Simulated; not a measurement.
Input file:

```yaml
crystal:
  periodic: [false, false, false]
  atoms:
    - {symbol: C, position_ang: [-0.156835, 1.180396, 0.740141]}
    - {symbol: P, position_ang: [-0.011993, -0.402848, 1.552642]}
    - {symbol: Ga, position_ang: [0.026342, -0.054035, -0.827558]}
    - {symbol: H, position_ang: [0.415189, 2.051527, 0.713357]}
basis:
  gaussian: {orbitals: def2-TZVPP}
magnetization: {spin_polarized: false, initial_magnetization: 3}
correlation: {method: fci, electrons: all}
```

```sh
$ dft run in.yaml --threads 1 --pin off --events-out ev --progress --plain --max-ram 2393MiB
```

(1) How does this run end?

Answers

(1) Out of memory. The input was made wrong on purpose (too large for memory), so the run isn't a sound calculation of what was asked.
```
1668 factors; integrals over basis functions are off by at most 1.5e-7 eV
mean field evaluation 1: about -62646.8043 eV, gradient 2.5e1 eV
mean field evaluation 2: about -62646.8104 eV, gradient 2.5e1 eV
mean field evaluation 4: about -62649.2362 eV, gradient 3.4e0 eV
mean field evaluation 8: about -62649.3168 eV, gradient 3.1e-1 eV
mean field evaluation 16: about -62649.3280 eV, gradient 6.1e-6 eV
mean field evaluation 32: about -62649.3275 eV, gradient 1.5e-1 eV
mean field evaluation 64: about -62649.3261 eV, gradient 3.4e-1 eV
mean field -62649.32800628 eV, -2302.3203389910 hartree, gradient 6.1e-6 eV, S^2 3.750000; 8 other end points of the search recorded, 0 dependent functions left out
mean field evaluation 96: about -62649.6463 eV, gradient 2.1e0 eV
mean field evaluation 128: about -62649.4293 eV, gradient 4.7e0 eV
reference -62649.32800628 eV, -2302.3203389910 hartree; 28, 25 occupied and 107, 110 virtual orbitals, 1668 factors
Error: with its determinants' occupation strings, the run needs more than 1.7e10 GiB of memory, and 2.33 GiB are given
refused for memory
```

The run behind this (4 atoms in its input) lasted 48 s of wall time on one thread of Intel Xeon Platinum 8259CL. The host was shared with other jobs. The program was a development build.
